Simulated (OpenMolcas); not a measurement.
# A workflow on doublet [NO]2+

Wanted: a single-point energy (UHF/STO-3G), then the energy (CASSCF(5,5)/STO-3G), then a single-point energy (CASPT2(5,5)/STO-3G), then a single-point energy (SC-NEVPT2(5,5)/STO-3G), then a single-point energy (MRCI(5,5)/STO-3G) of doublet [NO]2+. 

The results are computed with OpenMolcas 26.06.

## Step 1: The molecule

[NO]2+: 2 atoms, total charge +2, spin state doublet. As SMILES of the parent species, `N#[O+]`. The bond length is the one measured for the parent species. That shape belongs to the parent species and isn't relaxed for this state.

Bond lengths: N1–O2 1.063 Å.

## Step 2: The energy at UHF/STO-3G (run 1)

step1.inp

```
* NO Hartree-Fock

&GATEWAY
 BasLib = $CurrDir
 Coord
 2
 angstrom
 N        0.000000       0.000000       0.000000
 O        0.000000       0.000000       1.063220
 Basis = STO-3G
 Group = NoSym

&SEWARD

&SCF
 UHF
 Charge = 2
 Spin = 2
 Scramble = 0.25
 PrOrbitals = 1 1
```

The basis set STO-3G is read from a file made from the Basis Set Exchange's data (not shown).

The run is started by

```sh
$ export MOLCAS_MEM=1860
$ pymolcas step1.inp > step1.log
```

What it wrote, cut to the lines that bear on the results:

```text
--- Start Module: gateway ---
[...]
--- Stop Module: gateway /rc=_RC_ALL_IS_WELL_ ---
--- Start Module: seward ---
[...]
      Basis functions           10
--- Stop Module: seward /rc=_RC_ALL_IS_WELL_ ---
--- Start Module: scf ---
[...]
       Convergence after  22 Iterations
[...]
::    Total SCF energy                               -126.1185755335
[...]
      Total spin, S                                     0.7707198143
[...]
      Total electronic charge=   13.000000
      Total            charge=    2.000000
[...]
      Dipole Moment (debye):
      Origin of the operator (angstrom)=    0.0000    0.0000    0.5669
                   X=  1.2247E-06               Y= -2.9985E-06               Z= -2.2836E+00           Total=  2.2836E+00
      Center of Charge (angstrom)
[...]
--- Stop Module: scf /rc=_RC_ALL_IS_WELL_ ---
[...]
```

Wall time 1.6 s (1 thread of Arm Neoverse V2, shared host); peak memory 0.37 GiB.

## Step 3: The energy at CASSCF(5,5)/STO-3G (run 2)

step2.input

```
* NO CASSCF
>>> EXPORT MOLCAS_PRINT=2

&GATEWAY
 BasLib=$CurrDir
 Coord
 2
 angstrom
 N        0.000000       0.000000       0.000000
 O        0.000000       0.000000       1.063220
 Basis=STO-3G
 Group=NoSym

&SEWARD

&RASSCF
 FileOrb=$CurrDir/step1.UnaOrb
 Spin=2
 Nactel=5 0 0
 Inactive=4
 Ras2=5
 OrbListing=Nothing
```

The basis set STO-3G is read from a file made from the Basis Set Exchange's data (not shown).

The run is started by

```sh
$ export MOLCAS_MEM=1860
$ pymolcas step2.input > step2.log
```

What it wrote, cut to the lines that bear on the results:

```text
--- Start Module: gateway ---
[...]
--- Stop Module: gateway /rc=_RC_ALL_IS_WELL_ ---
--- Start Module: seward ---
[...]
      Basis functions           10
--- Stop Module: seward /rc=_RC_ALL_IS_WELL_ ---
--- Start Module: rasscf ---
[...]
      Number of active orbitals                  5
[...]
      Spin quantum number                      0.5
[...]
      Active orbitals                            5
[...]
      Number of CSFs                            75
[...]
      Number of root(s) required                 1
[...]
      Convergence after  7 iterations
[...]
      printout of CI-coefficients larger than  0.05 for root  1
      energy=    -126.219566
      conf/sym  11111     Coeff  Weight
             1  22u00  -0.93339 0.87121
             6  2udu0  -0.12776 0.01632
             9  u2d0u   0.12776 0.01632
            16  2uud0  -0.06884 0.00474
            19  u2u0d   0.06884 0.00474
            30  20u20  -0.16254 0.02642
[...]
      Natural orbitals and occupation numbers for root  1
      sym 1:   1.887807   1.887807   1.000000   0.112193   0.112193
      ************************************************************************************************************************
      *                                                    Final results                                                     *
[...]
::    RASSCF root number  1 Total energy:   -126.21956571
[...]
      Total electronic charge=   13.000000
      Total            charge=    2.000000
[...]
      Dipole Moment (debye):
      Origin of the operator (angstrom)=    0.0000    0.0000    0.5669
                   X=  2.3367E-06               Y= -1.7122E-06               Z= -2.2663E+00           Total=  2.2663E+00
      Center of Charge (angstrom)
[...]
--- Stop Module: rasscf /rc=_RC_ALL_IS_WELL_ ---
[...]
```

It took 1.4 s on 1 thread of Arm Neoverse V2, shared host; peak memory 0.37 GiB.

## Step 4: A single-point energy at CASPT2(5,5)/STO-3G (run 3)

step3.input

```
&GATEWAY
  BasLib
  $CurrDir
  Coord
  2
  angstrom
  N        0.000000       0.000000       0.000000
  O        0.000000       0.000000       1.063220
  Basis
  STO-3G
  Group
  NoSym

&SEWARD

&RASSCF
  FileOrb
  $CurrDir/step2.RasOrb
  Spin
  2
  Nactel
  5 0 0
  Inactive
  4
  Ras2
  5
  OrbListing
  Nothing

&CASPT2
  Imaginary
  0.1
  Frozen
  2
```

The basis set STO-3G is read from a file made from the Basis Set Exchange's data (not shown).

The run is started by

```sh
$ export MOLCAS_MEM=1860
$ pymolcas step3.input > step3.log
```

What it wrote:

```text
--- Start Module: gateway ---

                                              &GATEWAY

                       available to each process: 1.9 GB of memory, 1 thread

 Basis Set     1 Label: N.STO-3G
 Basis set is read from library:.
 basistype.tbl is not found

 Basis Set     2 Label: O.STO-3G
 Basis set is read from library:.
 basistype.tbl is not found

++    Symmetry information:
      ---------------------

                    Character Table for C1

                             E
                    a        1  x, y, xy, Rz, z, xz, Ry, yz, Rx, I
--

++    Basis set information:
      ----------------------

      Basis set label: N.STO-3G.........

      Electronic valence basis set:
      ------------------
      Associated Effective Charge   7.000000 au
      Associated Actual Charge      7.000000 au
      Nuclear Model: Point charge

      Shell  nPrim  nBasis  Cartesian Spherical Contaminant
         s       6       2        X
         p       3       1        X

      Basis set label: O.STO-3G.........

      Electronic valence basis set:
      ------------------
      Associated Effective Charge   8.000000 au
      Associated Actual Charge      8.000000 au
      Nuclear Model: Point charge

      Shell  nPrim  nBasis  Cartesian Spherical Contaminant
         s       6       2        X
         p       3       1        X
--

++    Molecular structure info:
      -------------------------

                    ************************************************
                    **** Cartesian Coordinates / bohr, angstrom ****
                    ************************************************

     Center  Label                x              y              z                     x              y              z
        1      N1               0.000000       0.000000       0.000000              0.000000       0.000000       0.000000
        2      O2               0.000000       0.000000       2.009195              0.000000       0.000000       1.063220
--

            Nuclear Potential Energy             27.87186452 au

--- Stop Module: gateway /rc=_RC_ALL_IS_WELL_ ---

--- Start Module: seward ---

                                              &SEWARD

                       available to each process: 1.9 GB of memory, 1 thread

               SEWARD will generate:
                  Multipole Moment integrals up to order  2
                  Kinetic Energy integrals
                  Nuclear Attraction integrals (point charge)
                  One-Electron Hamiltonian integrals
                  Velocity integrals
                  Orbital angular momentum around (  0.0000   0.0000   1.0713 )
                  Velocity quadrupole around (  0.0000   0.0000   1.0713 )
                  Two-Electron Repulsion integrals

                   Integrals are discarded if absolute value <: 1.00E-14
                   Integral cutoff threshold is set to       <: 1.00E-16

            Nuclear Potential Energy             27.87186452 au

      Basis set specifications :
      Symmetry species         a
      Basis functions           10

--- Stop Module: seward /rc=_RC_ALL_IS_WELL_ ---

--- Start Module: rasscf ---

                                              &RASSCF

                       available to each process: 1.9 GB of memory, 1 thread

      Header of the ONEINT file:
      --------------------------

      OrdInt status: non-squared

      Cartesian coordinates in angstrom:
      -----------------------------------------------------
      No.  Label        X            Y            Z
      -----------------------------------------------------
       1   N1         0.00000000   0.00000000   0.00000000
       2   O2         0.00000000   0.00000000   1.06322000
      -----------------------------------------------------
      Nuclear repulsion energy =   27.87186452

++    Wave function specifications:
      -----------------------------

      Number of closed shell electrons           8
      Number of electrons in active shells       5
      Max number of holes in RAS1 space          0
      Max nr of electrons in RAS3 space          0
      Number of inactive orbitals                4
      Number of active orbitals                  5
      Number of secondary orbitals               1
      Spin quantum number                      0.5
      State symmetry                             1
--

++    Orbital specifications:
      -----------------------

      Symmetry species                           1
                                                 a
      Frozen orbitals                            0
      Inactive orbitals                          4
      Active orbitals                            5
      RAS1 orbitals                              0
      RAS2 orbitals                              5
      RAS3 orbitals                              0
      Secondary orbitals                         1
      Deleted orbitals                           0
      Number of basis functions                 10
--

++    CI expansion specifications:
      ----------------------------

      Number of CSFs                            75
      Number of determinants                   100
      Number of root(s) required                 1
      Root chosen for geometry opt.              1
      CI root used                               1

      highest root included in the CI            1
      max. size of the explicit Hamiltonian     75
--

++    Optimization specifications:
      ----------------------------

      RASSCF algorithm: Conventional
      Maximum number of macro iterations       200
      Maximum number of SX iterations          100
      Threshold for RASSCF energy            1.000E-08
      Threshold for max MO rotation          1.000E-01
      Threshold for max BLB element          1.000E-04
      Level shift parameter                  5.000E-01
      Make Quasi-Newton update
--

      The MO-coefficients are taken from the file:
      step2.RasOrb
      Title: RASSCF average (pseudo-natural) orbitals

      Total molecular charge    2.00

      ************************************************************************************************************************
      *                                            Wave function control section                                             *
      ************************************************************************************************************************

                                         RASSCF iterations: Energy and convergence statistics
                                         ----------------------------------------------------

          iter iter root      energy       change     param      element    value   shift minimum  type update hh:mm:ss
 Nr of preliminary CI iterations:   1
        1   1    3    1  -126.21956571    0.00E+00  -8.68E-06    3  10 1  4.29E-05   0.12   0.00    SX    NO    0:00:00
        2   1    3    1  -126.21956571   -7.93E-10   2.15E-06    4  10 1  7.82E-06   0.12   0.00    SX    NO    0:00:00
        3   1    3    1  -126.21956571   -6.21E-11   1.40E-06    4  10 1  5.12E-06   0.12   0.00    SX    NO    0:00:00
        4   1    2    1  -126.21956571   -2.06E-11   5.93E-07    4  10 1  2.14E-06   0.12   0.00    SX    NO    0:00:00
      Convergence after  4 iterations
        5   1    2    1  -126.21956571   -3.98E-12   5.93E-07    4  10 1  1.07E-06   0.12   0.00    SX    NO    0:00:00

      ************************************************************************************************************************
                                                      Wave function printout:
                       occupation of active orbitals, and spin coupling of open shells (u,d: Spin up or down)
      ************************************************************************************************************************

      Note: transformation to natural orbitals
      has been made, which may change the order of the CSFs.

      printout of CI-coefficients larger than  0.05 for root  1
      energy=    -126.219566
      conf/sym  11111     Coeff  Weight
             1  22u00  -0.93339 0.87121
             6  2udu0  -0.12776 0.01632
             9  u2d0u   0.12776 0.01632
            16  2uud0  -0.06884 0.00474
            19  u2u0d   0.06884 0.00474
            30  20u20  -0.16254 0.02642
            35  ududu   0.07064 0.00499
            36  uduud   0.12236 0.01497
            41  02u02  -0.16254 0.02642
            66  uuudd  -0.06560 0.00430
            75  00u22  -0.05764 0.00332

      Natural orbitals and occupation numbers for root  1
      sym 1:   1.887808   1.887808   1.000000   0.112192   0.112192

      ************************************************************************************************************************
      *                                                    Final results                                                     *
      ************************************************************************************************************************

++    Final optimization conditions:
      ------------------------------

      Average CI energy                            -126.21956571
      RASSCF energy for state  1                   -126.21956571
      Super-CI energy                                -0.00000000
      RASSCF energy change                           -0.00000000
      Max change in MO coefficients               8.823E-07
      Max non-diagonal density matrix element     5.934E-07
      Maximum BLB matrix element                  1.070E-06
      (orbital pair   4,  10 in symmetry   1)
      Norm of electronic gradient            1.750E-06
--

      Final state energy(ies):
      ------------------------

::    RASSCF root number  1 Total energy:   -126.21956571
      Von Neumann Entropy (Root   1) =  1.12350

      Mulliken population analysis for root number:  1
      -----------------------------------------------

++    Molecular charges:
      ------------------

      Mulliken charges per centre
      ---------------------------

                N1      O2
      Total    5.7756  7.2244

      N-E      1.2244  0.7756

      Total electronic charge=   13.000000

      Total            charge=    2.000000
--

      Expectation values of various properties for root number:  1
      -----------------------------------------------------------

++    Molecular properties:
      ---------------------

      Charge (e):
                      =    2.0000
      Dipole Moment (debye):
      Origin of the operator (angstrom)=    0.0000    0.0000    0.5669
                   X=  8.4328E-07               Y= -6.1944E-07               Z= -2.2662E+00           Total=  2.2662E+00
      Center of Charge (angstrom)
                     X=    0.00000009               Y=   -0.00000006               Z=   -0.09418203
      Quadrupole Moment (debye*angstrom):
      Origin of the operator (angstrom)=    0.0000    0.0000    0.5669
                  XX= -7.2527E+00              XY= -2.4928E-14              XZ=  3.8018E-07              YY= -7.2527E+00
                  YZ= -2.7958E-07              ZZ= -4.3559E+00
      In traceless form (debye*angstrom)
                  XX= -1.4484E+00              XY= -3.7392E-14              XZ=  5.7028E-07              YY= -1.4484E+00
                  YZ= -4.1937E-07              ZZ=  2.8968E+00
--

      Mulliken spin population analysis for root number:  1
      ---------------------------------------------------

++    Molecular charges:
      ------------------

      Mulliken spin population per centre
      ---------------------------

                N1      O2
      Total    1.1983 -0.1983

      Total electronic spin=    1.000000
--

      Average orbitals are written to the RASORB file
      Natural orbitals for root   1 are written to the RASORB.1 file
      Spin density orbitals for root   1 are written to the SPDORB.1 file

--- Stop Module: rasscf /rc=_RC_ALL_IS_WELL_ ---

--- Start Module: caspt2 ---

                                              &CASPT2

                       available to each process: 1.9 GB of memory, 1 thread

 ###############################################################################
 ###    WARNING: User changed nr of frozen orbitals.                         ###
 ###############################################################################

++    Wave function specifications:
      -----------------------------

      Number of closed shell electrons           4
      Number of electrons in active shells       5
      Max number of holes in RAS1 space          0
      Max number of electrons in RAS3 space      0
      Number of inactive orbitals                2
      Number of active orbitals                  5
      Number of secondary orbitals               1
      Spin quantum number                      0.5
      State symmetry                             1
      Number of CSFs                            75
      Number of CASSCF root(s) available         1
      CASPT2 state passed to geometry opt.       1
      A file JOBMIX will be created
      This is a CASSCF or RASSCF reference function
--

++    Orbital specifications:
      -----------------------

      Symmetry species                           1
                                                 a
      Frozen orbitals                            2
      Inactive orbitals                          2
      Active orbitals                            5
      Secondary orbitals                         1
      Deleted orbitals                           0
      Number of basis functions                 10
--

++    CASPT2 specifications:
      ----------------------

      Type of calculation                        SS-CASPT2
      Fock operator                              state-specific
      IPEA shift                                 0.25
      Real shift                                 0.00
      Imaginary shift                            0.10
      The input orbitals will be transformed to quasi-canonical
--

--------------------------------------------------------------------------------
 Estimated memory requirements:
  POLY3 :                   254030
  RHS:                      258503
  SIGMA :                   251000
  PRPCTL:                        0
 Available workspace:    232488736

++ CASPT2 computation for group   1

********************************************************************************
 Multi-State initialization phase begins for group   1
--------------------------------------------------------------------------------
********************************************************************************
 Compute H0 matrices for state    1
--------------------------------------------------------------------------------
--------------------------------------------------------------------------------
 H0 matrices have been computed.

********************************************************************************
  CASPT2 EQUATION SOLUTION
--------------------------------------------------------------------------------
 Invalid disk address                    -8
 I/O error in DaFile_checkarg
 Unit =                    45

--- Stop Module: caspt2 /rc=-6 ---

.########################.
.# Non-zero return code #.
.########################.

    Timing: Wall=1.31 User=0.99 System=0.31
```

It took 1.5 s on 1 thread of Arm Neoverse V2, shared host; peak memory 0.37 GiB.

The run ended with an error.

[end of part 1 of 2]
